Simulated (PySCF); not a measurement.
Phenol, C6H6O, SMILES c1(ccccc1)O (PBE0/def2-SVP optimised geometry):

```
13

O      1.440    -1.868     0.000
C      0.708    -0.734     0.000
C      1.394     0.486     0.000
C      0.682     1.681     0.000
C     -0.714     1.681     0.000
C     -1.393     0.464     0.000
C     -0.690    -0.740     0.000
H      0.848    -2.628     0.000
H      2.486     0.472     0.000
H      1.228     2.628     0.000
H     -1.267     2.622     0.000
H     -2.486     0.445     0.000
H     -1.229    -1.693     0.000
```

Computed with PBE0/def2-TZVP run with PySCF.

Question: What are the frontier orbital energies and the dipole moment?

Answer: HOMO-2 -9.57 eV, HOMO-1 -7.33 eV, HOMO -6.50 eV, LUMO -0.27 eV, LUMO+1 0.19 eV; dipole moment 1.33 D.

On the same geometry PBE/def2-TZVP (PySCF) gives HOMO-2 -8.05 eV, HOMO-1 -6.30 eV, HOMO -5.46 eV, LUMO -1.16 eV, LUMO+1 -0.72 eV; dipole moment 1.31 D.

Meta-Löwdin charges at PBE0/def2-TZVP: O1 -0.46, C2 0.22, C3 -0.16, C4 -0.11, C5 -0.15, C6 -0.11, C7 -0.19, H8 0.35, H9 0.13, H10 0.12, H11 0.12, H12 0.12, H13 0.11.
